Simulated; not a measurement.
The input, for the program:

```yaml
crystal:
  periodic: [false, false, false]
  atoms:
    - {symbol: B, position_ang: [0.000000, 0.000000, 0.455729]}
    - {symbol: Be, position_ang: [0.000000, 0.000000, 2.268542]}
    - {symbol: H, position_ang: [0.000000, 0.000000, -2.724271]}
basis:
  gaussian: {orbitals: cc-pVDZ}
magnetization: {spin_polarized: true, initial_magnetization: 2}
correlation: {method: ccsdt_q, electrons: outside_noble_gas}
```

```sh
$ dft run in.yaml --threads 1 --pin off --events-out ev --progress --plain --max-ram 2393MiB
```

(1) Roughly how long does this take on 1 thread of Arm Neoverse V2, shared host, and how much host memory?

```
569 factors; integrals over basis functions are off by at most 1.5e-7 eV
mean field evaluation 1: about -1074.7932 eV, gradient 8.5e0 eV
mean field evaluation 2: about -1074.8103 eV, gradient 8.6e0 eV
mean field evaluation 4: about -1076.9927 eV, gradient 2.5e0 eV
mean field evaluation 8: about -1077.1528 eV, gradient 3.2e-1 eV
mean field evaluation 16: about -1078.3195 eV, gradient 2.4e-5 eV
mean field evaluation 32: about -1078.3423 eV, gradient 2.0e-6 eV
mean field evaluation 64: about -1077.1555 eV, gradient 5.9e-3 eV
mean field evaluation 96: about -1078.5961 eV, gradient 8.2e-6 eV
mean field evaluation 128: about -1077.2904 eV, gradient 5.8e0 eV
mean field evaluation 160: about -1077.4669 eV, gradient 5.3e0 eV
...
mean field -1078.60015214 eV, -39.6378244898 hartree, gradient 2.4e-6 eV, S^2 2.981234; 23 other end points of the search recorded, 0 dependent functions left out
determinant -1078.60015214 eV, -39.6378244898 hartree, with singles and doubles -1080.51370976 eV, -39.7081464352 hartree
determinant -1078.59611112 eV, -39.6376759850 hartree, with singles and doubles -1080.71335071 eV, -39.7154831049 hartree
determinant -1078.34231495 eV, -39.6283491477 hartree, with singles and doubles -1080.57082111 eV, -39.7102452386 hartree
determinant -1078.31945748 eV, -39.6275091513 hartree, with singles and doubles -1080.64250489 eV, -39.7128795691 hartree
determinant -1077.87638952 eV, -39.6112267041 hartree, with singles and doubles -1080.33144070 eV, -39.7014481707 hartree
determinant -1077.75321940 eV, -39.6067002855 hartree, with singles and doubles -1079.88398366 eV, -39.6850044278 hartree
determinant -1077.51386260 eV, -39.5979040853 hartree, with singles and doubles -1080.22204787 eV, -39.6974280586 hartree
determinant -1077.15552309 eV, -39.5847353512 hartree, with singles and doubles -1080.76216680 eV, -39.7172770631 hartree
determinant -1077.01598517 eV, -39.5796074274 hartree, with singles and doubles -1079.52089152 eV, -39.6716610377 hartree
determinant -1076.91936327 eV, -39.5760566380 hartree, with singles and doubles -1079.65585575 eV, -39.6766208817 hartree
determinant -1076.09158438 eV, -39.5456363249 hartree, with singles and doubles -1078.92720950 eV, -39.6498436260 hartree
determinant -1076.03215363 eV, -39.5434522851 hartree, with singles and doubles -1079.03210264 eV, -39.6536983779 hartree
determinant -1075.90422291 eV, -39.5387509180 hartree, with singles and doubles -1079.04967444 eV, -39.6543441294 hartree
determinant -1075.32877011 eV, -39.5176034174 hartree, with singles and doubles -1077.19307053 eV, -39.5861151942 hartree
determinant -1078.60015214 eV, -39.6378244898 hartree, with singles and doubles -1080.53106217 eV, -39.7087841247 hartree
determinant -1078.59611112 eV, -39.6376759850 hartree, with singles and doubles -1080.78126833 eV, -39.7179790314 hartree
determinant -1078.34231495 eV, -39.6283491477 hartree, with singles and doubles -1080.67294673 eV, -39.7139982858 hartree
determinant -1078.31945748 eV, -39.6275091513 hartree, with singles and doubles -1080.71270804 eV, -39.7154594871 hartree
determinant -1077.87638952 eV, -39.6112267041 hartree, with singles and doubles -1080.33310102 eV, -39.7015091865 hartree
determinant -1077.51386260 eV, -39.5979040853 hartree, with singles and doubles -1080.22315470 eV, -39.6974687335 hartree
determinant -1077.15552309 eV, -39.5847353512 hartree, with singles and doubles -1080.76589070 eV, -39.7174139137 hartree
2 core orbitals not correlated: weight in the atoms' cores, before any rotation towards them, 1.000 or more for the frozen orbitals, at most 0.000 for the correlated occupied ones
reference -1078.59611112 eV, -39.6376759850 hartree; 4, 2 occupied and 27, 29 virtual orbitals, 569 factors
second order -1.41025635 eV of doubles, -0.00000000 eV of singles
...
cycle  45  -2.46761077 eV  change    2.2e-7 eV  update   9.6e-7
cycle  46  -2.46761024 eV  change    5.3e-7 eV  update   8.9e-7
cycle   1  -2.46760952 eV  update   1.1e-6
cycle   2  -2.46760920 eV  change    3.2e-7 eV  update   7.0e-7
cycle   3  -2.46760837 eV  change    8.3e-7 eV  update   1.1e-6
cycle   4  -2.46760739 eV  change    9.8e-7 eV  update   7.3e-7
cycle   5  -2.46760646 eV  change    9.3e-7 eV  update   4.1e-7
cycle   6  -2.46760542 eV  change    1.0e-6 eV  update   3.5e-7
cycle   7  -2.46760494 eV  change    4.8e-7 eV  update   3.0e-7
cycle   8  -2.46760461 eV  change    3.3e-7 eV  update   2.6e-7
perturbative correction -0.02547978 eV, -0.0009363646 hartree
Total energy: -1081.08919551 eV, -39.7292951463 hartree
```

The determinant's ⟨S²⟩ is 2.93 against 2.00 for a pure state. The T1 diagnostic is 0.148.

For the same geometry and basis full CI lies 2.9 meV higher. By full CI's occupations no single determinant describes the state well.

Results:

(1) 16 s wall and 0.17 GiB.
